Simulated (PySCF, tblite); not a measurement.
# C₂H₄NP: changes of charge, part 2 of 3

tblite 0.8.0 and PySCF 2.14.0. Atoms count from 0. Earlier steps stand in the parts before.

### 10 Relaxing the molecule at PBE0-D3(BJ)/def2-SVP

This step treats C2H4NP+ (doublet), labelled `CNC#[P+]` (the label fixes atoms and charge, not where charge and spin sit).

Job settings and geometry (Å):

```
{"job": {"xc": "PBE0", "basis": "def2-SVP", "d3": "d3bj", "grid": 1, "kind": "geom"}, "charge": 1, "multiplicity": 2}
C     -0.914746     0.326965     0.051975
N      0.248945    -0.496325     0.207622
C      1.420571    -0.202210    -0.209883
P      2.867317     0.199381    -0.745713
H     -1.331392     0.567582     1.033989
H     -1.683558    -0.219788    -0.501104
H     -0.669263     1.246948    -0.475454
H      0.099528    -1.381663     0.695492
```

Output:

```text
step   0  E = -473.89154898  max force = 0.012119
step   1  E = -473.89237784  max force = 0.001555
step   2  E = -473.89238509  max force = 0.000200
optimisation converged
```

Wall time 23 s (1 thread of Intel Xeon at 2.50GHz, shared host); peak memory 0.36 GiB.

Step by step:

| step | energy from step 0 (eV) | largest force component (eV/Å) |
| --- | --- | --- |
| 0 | 0.0000 | 0.6232 |
| 1 | -0.0226 | 0.0800 |
| 2 | -0.0228 | 0.0103 |

Distances of close pairs at the start and the end, largest changes first:

| bond | before (Å) | after (Å) | change (Å) |
| --- | --- | --- | --- |
| C0–N1 | 1.434 | 1.462 | +0.028 |
| C0–H6 | 1.088 | 1.096 | +0.007 |
| C0–H4 | 1.094 | 1.101 | +0.007 |
| C0–H5 | 1.094 | 1.101 | +0.007 |
| N1–H7 | 1.022 | 1.029 | +0.007 |
| C2–P3 | 1.594 | 1.601 | +0.006 |
| N1–C2 | 1.278 | 1.278 | -0.000 |

The next job starts from the end point, and lists it.

| at the end point | value |
| --- | --- |
| point group (found at 0.08 Å tolerance) | Cs |
| rotational constants (GHz, main isotopes) | 37.311, 2.692, 2.552 |
| ⟨S²⟩ | 0.772 |

### 11 Harmonic vibrations (C₂H₄NP+ (doublet), CNC#[P+]): PBE0-D3(BJ)/def2-SVP

Job settings and geometry (Å):

```
{"job": {"xc": "PBE0", "basis": "def2-SVP", "d3": "d3bj", "grid": 2, "kind": "hessian"}, "charge": 1, "multiplicity": 2}
C     -0.941081     0.344103     0.056361
N      0.250687    -0.489227     0.202810
C      1.421646    -0.203575    -0.221535
P      2.886257     0.160797    -0.754390
H     -1.332995     0.575309     1.058472
H     -1.699336    -0.223340    -0.504265
H     -0.678158     1.264947    -0.475731
H      0.129431    -1.385624     0.692947
```

Output:

```text
coarse grid: 7344 points
cycle   1  E = -473.8139575735  dE =  6.997e-01  |g| = 1.976e-01  |ddm| = 2.098e+00
cycle   2  E = -473.7861091676  dE =  2.785e-02  |g| = 3.210e-01  |ddm| = 4.916e-01
cycle   3  E = -473.8382373950  dE = -5.213e-02  |g| = 5.723e-02  |ddm| = 3.077e-01
cycle   4  E = -473.8395994154  dE = -1.362e-03  |g| = 3.955e-02  |ddm| = 1.054e-01
cycle   5  E = -473.8405587153  dE = -9.593e-04  |g| = 1.036e-02  |ddm| = 4.409e-02
cycle   6  E = -473.8406600362  dE = -1.013e-04  |g| = 5.344e-03  |ddm| = 1.785e-02
cycle   7  E = -473.8407031503  dE = -4.311e-05  |g| = 2.320e-03  |ddm| = 1.074e-02
cycle   8  E = -473.8407252841  dE = -2.213e-05  |g| = 1.259e-03  |ddm| = 9.923e-03
cycle   9  E = -473.8407360829  dE = -1.080e-05  |g| = 6.498e-04  |ddm| = 8.196e-03
cycle  10  E = -473.8407395604  dE = -3.478e-06  |g| = 2.282e-04  |ddm| = 6.120e-03
final grid: 66824 points
cycle  11  E = -473.8923811600  dE = -6.292e-06  |g| = 5.162e-03  |ddm| = 1.373e-02
cycle  12  E = -473.8923329018  dE =  4.826e-05  |g| = 1.016e-02  |ddm| = 1.454e-02
cycle  13  E = -473.8923963544  dE = -6.345e-05  |g| = 1.155e-03  |ddm| = 1.070e-02
cycle  14  E = -473.8923971005  dE = -7.461e-07  |g| = 2.048e-04  |ddm| = 1.086e-03
cycle  15  E = -473.8923971482  dE = -4.768e-08  |g| = 1.590e-04  |ddm| = 3.473e-04
cycle  16  E = -473.8923971877  dE = -3.954e-08  |g| = 7.075e-05  |ddm| = 3.044e-04
cycle  17  E = -473.8923972221  dE = -3.437e-08  |g| = 3.743e-05  |ddm| = 4.769e-04
cycle  18  E = -473.8923972320  dE = -9.957e-09  |g| = 1.656e-05  |ddm| = 3.303e-04
cycle  19  E = -473.8923972330  dE = -9.375e-10  |g| = 7.655e-06  |ddm| = 9.045e-05
cycle  20  E = -473.8923972332  dE = -1.792e-10  |g| = 2.202e-06  |ddm| = 3.542e-05
cycle  21  E = -473.8923972332  dE = -1.512e-11  |g| = 1.438e-06  |ddm| = 9.697e-06
converged SCF energy = -473.8923972332

mode    cm-1
  1     139.1
  2     186.2
  3     347.5
  4     532.8
  5     693.3
  6     772.5
  7    1048.3
  8    1102.5
  9    1153.2
 10    1403.6
 11    1411.0
 12    1438.3
 13    1466.1
 14    1761.6
 15    3071.0
 16    3177.0
 17    3230.8
 18    3471.5
ZPE 157.945  H(298)-E 173.415  G(298)-E 83.089 kJ/mol  S 302.96 J/(mol K)
```

Run time: 4.1 min. Hardware: 1 thread of Intel Xeon at 2.50GHz, shared host; peak memory 1.4 GiB.

Zero-point energy 157.94 kJ/mol (xTB gave 151.36).

### 12 Single point (C₂H₄NP): PBE0-D3(BJ)/ma-def2-TZVP

Geometry: PBE0-D3(BJ)/def2-SVP, that of another charge or spin state.

The job, as its differences from that of step 11:

```diff
@@ -1,2 +1,2 @@
-{"job": {"xc": "PBE0", "basis": "def2-SVP", "d3": "d3bj", "grid": 2, "kind": "hessian"}, "charge": 1, "multiplicity": 2}
+{"job": {"kind": "sp", "xc": "PBE0", "basis": "ma-def2-TZVP", "d3": "d3bj", "grid": 2}, "charge": 0, "multiplicity": 1}
 C     -0.941081     0.344103     0.056361
```

Output:

```text
coarse grid: 7344 points
cycle   1  E = -474.4267742581  dE =  4.278e-01  |g| = 2.651e-01  |ddm| = 2.106e+00
cycle   2  E = -474.4272286685  dE = -4.544e-04  |g| = 2.623e-01  |ddm| = 6.525e-01
cycle   3  E = -474.4415970033  dE = -1.437e-02  |g| = 1.715e-01  |ddm| = 3.905e-01
cycle   4  E = -474.4488386379  dE = -7.242e-03  |g| = 5.284e-02  |ddm| = 1.428e-01
cycle   5  E = -474.4495902610  dE = -7.516e-04  |g| = 1.488e-02  |ddm| = 4.345e-02
cycle   6  E = -474.4496388797  dE = -4.862e-05  |g| = 3.217e-03  |ddm| = 1.014e-02
cycle   7  E = -474.4496408651  dE = -1.985e-06  |g| = 5.428e-04  |ddm| = 2.328e-03
final grid: 66824 points
cycle   8  E = -474.4414283567  dE = -1.483e-05  |g| = 9.869e-03  |ddm| = 4.344e-02
cycle   9  E = -474.4412916778  dE =  1.367e-04  |g| = 2.352e-02  |ddm| = 2.215e-02
cycle  10  E = -474.4414508728  dE = -1.592e-04  |g| = 3.140e-03  |ddm| = 1.792e-02
cycle  11  E = -474.4414535154  dE = -2.643e-06  |g| = 4.423e-04  |ddm| = 2.018e-03
cycle  12  E = -474.4414535606  dE = -4.519e-08  |g| = 1.701e-04  |ddm| = 4.127e-04
cycle  13  E = -474.4414535659  dE = -5.282e-09  |g| = 4.006e-05  |ddm| = 9.691e-05
converged SCF energy = -474.4414535659
```

Wall time 13 s (1 thread of Intel Xeon at 2.50GHz, shared host); peak memory 0.6 GiB.

### 13 Single point (C₂H₄NP+ (doublet), CNC#[P+]): PBE0-D3(BJ)/ma-def2-TZVP

Geometry: PBE0-D3(BJ)/def2-SVP.

The job, as its differences from that of step 12:

```diff
@@ -1,2 +1,2 @@
-{"job": {"kind": "sp", "xc": "PBE0", "basis": "ma-def2-TZVP", "d3": "d3bj", "grid": 2}, "charge": 0, "multiplicity": 1}
+{"job": {"kind": "sp", "xc": "PBE0", "basis": "ma-def2-TZVP", "d3": "d3bj", "grid": 2}, "charge": 1, "multiplicity": 2}
 C     -0.941081     0.344103     0.056361
```

Output:

```text
final grid: 66824 points
cycle   1  E = -474.1377979533  dE = -1.777e-02  |g| = 1.706e-01  |ddm| = 5.314e-01
cycle   2  E = -474.1331298988  dE =  4.668e-03  |g| = 1.972e-01  |ddm| = 3.352e-01
cycle   3  E = -474.1506222084  dE = -1.749e-02  |g| = 7.693e-02  |ddm| = 1.752e-01
cycle   4  E = -474.1541128140  dE = -3.491e-03  |g| = 9.067e-03  |ddm| = 6.258e-02
cycle   5  E = -474.1541720345  dE = -5.922e-05  |g| = 6.213e-03  |ddm| = 1.003e-02
cycle   6  E = -474.1542163063  dE = -4.427e-05  |g| = 3.784e-03  |ddm| = 8.774e-03
cycle   7  E = -474.1542368294  dE = -2.052e-05  |g| = 1.670e-03  |ddm| = 5.605e-03
cycle   8  E = -474.1542491617  dE = -1.233e-05  |g| = 9.747e-04  |ddm| = 5.853e-03
cycle   9  E = -474.1542548268  dE = -5.665e-06  |g| = 4.446e-04  |ddm| = 4.786e-03
cycle  10  E = -474.1542562530  dE = -1.426e-06  |g| = 2.247e-04  |ddm| = 2.872e-03
cycle  11  E = -474.1542564290  dE = -1.760e-07  |g| = 1.012e-04  |ddm| = 9.344e-04
cycle  12  E = -474.1542564603  dE = -3.125e-08  |g| = 5.024e-05  |ddm| = 3.956e-04
cycle  13  E = -474.1542564641  dE = -3.828e-09  |g| = 2.138e-05  |ddm| = 1.091e-04
converged SCF energy = -474.1542564641
```

Wall time 27 s (1 thread of Intel Xeon at 2.50GHz, shared host); peak memory 0.58 GiB.

### 14 Single point (C₂H₄NP): PBE0-D3(BJ)/ma-def2-TZVP in water

Geometry: PBE0-D3(BJ)/def2-SVP.

Job settings and geometry (Å):

```
{"job": {"kind": "sp", "xc": "PBE0", "basis": "ma-def2-TZVP", "d3": "d3bj", "grid": 2, "solvent": "water"}, "charge": 0, "multiplicity": 1}
C     -0.923611     0.321021     0.068298
N      0.204261    -0.585012     0.047679
C      1.444258    -0.188620    -0.169280
P      2.899982     0.304822    -0.453923
H     -1.052497     0.813987     1.047756
H     -1.843544    -0.229044    -0.173977
H     -0.775494     1.098578    -0.692466
H      0.065932    -1.513668     0.431968
```

Output:

```text
final grid: 66824 points
cycle   1  E = -474.4540696006  dE = -1.210e-03  |g| = 4.564e-02  |ddm| = 2.286e-01
cycle   2  E = -474.4525235938  dE =  1.546e-03  |g| = 8.853e-02  |ddm| = 1.270e-01
cycle   3  E = -474.4546772122  dE = -2.154e-03  |g| = 9.950e-03  |ddm| = 6.606e-02
cycle   4  E = -474.4547009804  dE = -2.377e-05  |g| = 3.549e-03  |ddm| = 1.072e-02
cycle   5  E = -474.4547034447  dE = -2.464e-06  |g| = 1.605e-03  |ddm| = 3.960e-03
cycle   6  E = -474.4547040952  dE = -6.505e-07  |g| = 3.921e-04  |ddm| = 2.559e-03
cycle   7  E = -474.4547041354  dE = -4.020e-08  |g| = 7.575e-05  |ddm| = 8.299e-04
cycle   8  E = -474.4547041371  dE = -1.703e-09  |g| = 2.406e-05  |ddm| = 1.253e-04
converged SCF energy = -474.4547041371
```

Run time: 12 s. Hardware: 1 thread of Intel Xeon at 2.50GHz, shared host; peak memory 0.61 GiB.

### 15 Single point (C₂H₄NP+ (doublet), CNC#[P+]): PBE0-D3(BJ)/ma-def2-TZVP in water

Geometry: PBE0-D3(BJ)/def2-SVP.

Job settings and geometry (Å):

```
{"job": {"kind": "sp", "xc": "PBE0", "basis": "ma-def2-TZVP", "d3": "d3bj", "grid": 2, "solvent": "water"}, "charge": 1, "multiplicity": 2}
C     -0.941081     0.344103     0.056361
N      0.250687    -0.489227     0.202810
C      1.421646    -0.203575    -0.221535
P      2.886257     0.160797    -0.754390
H     -1.332995     0.575309     1.058472
H     -1.699336    -0.223340    -0.504265
H     -0.678158     1.264947    -0.475731
H      0.129431    -1.385624     0.692947
```

Output:

```text
final grid: 66824 points
cycle   1  E = -474.2484906085  dE = -4.881e-04  |g| = 3.160e-02  |ddm| = 1.141e-01
cycle   2  E = -474.2471871980  dE =  1.303e-03  |g| = 5.838e-02  |ddm| = 6.933e-02
cycle   3  E = -474.2490743668  dE = -1.887e-03  |g| = 2.576e-03  |ddm| = 4.032e-02
cycle   4  E = -474.2490770471  dE = -2.680e-06  |g| = 2.205e-03  |ddm| = 2.951e-03
cycle   5  E = -474.2490793503  dE = -2.303e-06  |g| = 6.437e-04  |ddm| = 1.399e-03
cycle   6  E = -474.2490800329  dE = -6.826e-07  |g| = 3.651e-04  |ddm| = 1.305e-03
cycle   7  E = -474.2490802544  dE = -2.215e-07  |g| = 1.815e-04  |ddm| = 6.205e-04
cycle   8  E = -474.2490803535  dE = -9.907e-08  |g| = 7.775e-05  |ddm| = 5.327e-04
cycle   9  E = -474.2490803739  dE = -2.042e-08  |g| = 3.834e-05  |ddm| = 2.313e-04
cycle  10  E = -474.2490803826  dE = -8.634e-09  |g| = 2.201e-05  |ddm| = 1.617e-04
converged SCF energy = -474.2490803826
```

It took 21 s on 1 thread of Intel Xeon at 2.50GHz, shared host; peak memory 0.61 GiB.

### 16 Single point (C₂H₄NP− (doublet)): PBE0-D3(BJ)/ma-def2-TZVP

Geometry: PBE0-D3(BJ)/def2-SVP, that of another charge or spin state.

Job settings and geometry (Å):

```
{"job": {"kind": "sp", "xc": "PBE0", "basis": "ma-def2-TZVP", "d3": "d3bj", "grid": 2}, "charge": -1, "multiplicity": 2}
C     -0.923611     0.321021     0.068298
N      0.204261    -0.585012     0.047679
C      1.444258    -0.188620    -0.169280
P      2.899982     0.304822    -0.453923
H     -1.052497     0.813987     1.047756
H     -1.843544    -0.229044    -0.173977
H     -0.775494     1.098578    -0.692466
H      0.065932    -1.513668     0.431968
```

Output:

```text
final grid: 66824 points
cycle   1  E = -474.3115626097  dE =  8.183e-02  |g| = 3.976e-01  |ddm| = 2.140e+01
cycle   2  E = -474.0782172128  dE =  2.333e-01  |g| = 7.677e-01  |ddm| = 2.207e+01
cycle   3  E = -474.4143832752  dE = -3.362e-01  |g| = 1.287e-01  |ddm| = 8.050e+00
cycle   4  E = -474.4287440718  dE = -1.436e-02  |g| = 7.895e-02  |ddm| = 1.092e+01
cycle   5  E = -474.4328567621  dE = -4.113e-03  |g| = 4.026e-02  |ddm| = 9.191e-01
cycle   6  E = -474.4336006671  dE = -7.439e-04  |g| = 1.798e-02  |ddm| = 1.343e+00
cycle   7  E = -474.4338595388  dE = -2.589e-04  |g| = 9.436e-03  |ddm| = 1.332e+00
cycle   8  E = -474.4339659094  dE = -1.064e-04  |g| = 4.444e-03  |ddm| = 1.666e+00
cycle   9  E = -474.4340025867  dE = -3.668e-05  |g| = 1.283e-03  |ddm| = 1.365e+00
cycle  10  E = -474.4340099439  dE = -7.357e-06  |g| = 4.238e-04  |ddm| = 8.038e-01
cycle  11  E = -474.4340116610  dE = -1.717e-06  |g| = 2.369e-04  |ddm| = 4.831e-01
cycle  12  E = -474.4340119559  dE = -2.950e-07  |g| = 9.552e-05  |ddm| = 1.884e-01
cycle  13  E = -474.4340120351  dE = -7.915e-08  |g| = 4.412e-05  |ddm| = 1.276e-01
cycle  14  E = -474.4340120413  dE = -6.213e-09  |g| = 2.685e-05  |ddm| = 2.729e-02
converged SCF energy = -474.4340120413
```

It took 26 s on 1 thread of Intel Xeon at 2.50GHz, shared host; peak memory 0.58 GiB.

### 17 Geometry optimisation with GFN2-xTB

This step treats C2H4NP− (doublet), labelled `CN[C-]=[P]` (the label fixes atoms and charge, not where charge and spin sit).

Job settings and geometry (Å):

```
{"job": {"kind": "relax", "xc": "GFN2-xTB", "basis": "xTB"}, "charge": -1, "multiplicity": 2}
C     -0.907400     0.314900     0.063000
N      0.193500    -0.576400     0.024700
C      1.461700    -0.196200    -0.166100
P      2.897500     0.319400    -0.474500
H     -1.055700     0.810100     1.059100
H     -1.854500    -0.230800    -0.182800
H     -0.775100     1.104400    -0.703500
H      0.077400    -1.504700     0.437000
```

Output:

```text
step      E/eV     max force
  0    -321.56592    3.785
  1    -321.57598    4.931
  2    -321.70020    0.800
  3    -321.71154    0.364
  4    -321.72220    0.525
  5    -321.74538    0.867
  6    -321.76616    0.896
  7    -321.79632    1.222
  8    -321.83979    1.296
  9    -321.94449    1.332
 10    -321.97666    0.886
 11    -322.00877    0.733
 12    -322.02312    0.522
 13    -322.04247    0.547
 14    -322.06865    0.708
 15    -322.09658    0.580
 16    -322.11376    0.641
 17    -322.13149    0.649
 18    -322.15431    0.702
 19    -322.17608    0.903
 20    -322.19188    0.606
 21    -322.19894    0.438
 22    -322.20298    0.224
 23    -322.20554    0.143
 24    -322.20650    0.142
 25    -322.20713    0.083
 26    -322.20761    0.060
 27    -322.20797    0.050
 28    -322.20830    0.057
 29    -322.20861    0.056
 30    -322.20885    0.052
 31    -322.20903    0.047
 32    -322.20919    0.040
 33    -322.20935    0.045
 34    -322.20949    0.035
 35    -322.20957    0.023
 36    -322.20962    0.026
 37    -322.20966    0.024
 38    -322.20969    0.016
 39    -322.20971    0.017
 40    -322.20974    0.020
 41    -322.20978    0.027
 42    -322.20984    0.030
 43    -322.20991    0.025
 44    -322.20996    0.020
 45    -322.20998    0.020
 46    -322.21002    0.021
 47    -322.21010    0.038
 48    -322.21027    0.059
 49    -322.21062    0.073
 50    -322.21097    0.072
 51    -322.21114    0.040
 52    -322.21129    0.027
 53    -322.21136    0.030
 54    -322.21143    0.023
 55    -322.21145    0.014
 56    -322.21146    0.009
```

Step by step: (not every step is listed)

| step | energy from step 0 (eV) | largest force (eV/Å) |
| --- | --- | --- |
| 0 | 0.0000 | 3.7853 |
| 1 | -0.0101 | 4.9314 |
| 2 | -0.1343 | 0.7996 |
| 3 | -0.1456 | 0.3640 |
| 4 | -0.1563 | 0.5254 |
| 5 | -0.1795 | 0.8667 |
| 6 | -0.2002 | 0.8958 |
| 7 | -0.2304 | 1.2224 |
| 8 | -0.2739 | 1.2955 |
| 12 | -0.4572 | 0.5219 |
| 16 | -0.5478 | 0.6413 |
| 20 | -0.6260 | 0.6057 |
| 24 | -0.6406 | 0.1421 |
| 28 | -0.6424 | 0.0573 |
| 32 | -0.6433 | 0.0404 |
| 36 | -0.6437 | 0.0255 |
| 40 | -0.6438 | 0.0204 |
| 44 | -0.6440 | 0.0201 |
| 48 | -0.6443 | 0.0589 |
| 51 | -0.6452 | 0.0400 |
| 52 | -0.6454 | 0.0273 |
| 53 | -0.6454 | 0.0299 |
| 54 | -0.6455 | 0.0225 |
| 55 | -0.6455 | 0.0139 |
| 56 | -0.6455 | 0.0089 |

Close pairs (by a distance rule), those that changed most:

| bond | before (Å) | after (Å) | change (Å) |
| --- | --- | --- | --- |
| C2–P3 | 1.556 | 1.645 | +0.088 |
| C0–N1 | 1.417 | 1.447 | +0.030 |
| N1–C2 | 1.338 | 1.363 | +0.025 |
| C0–H5 | 1.120 | 1.099 | -0.021 |
| C0–H4 | 1.122 | 1.102 | -0.020 |
| C0–H6 | 1.108 | 1.089 | -0.020 |
| N1–H7 | 1.022 | 1.016 | -0.007 |

The final coordinates are the input of the step that follows.

(Continued in part 3 of 3.)
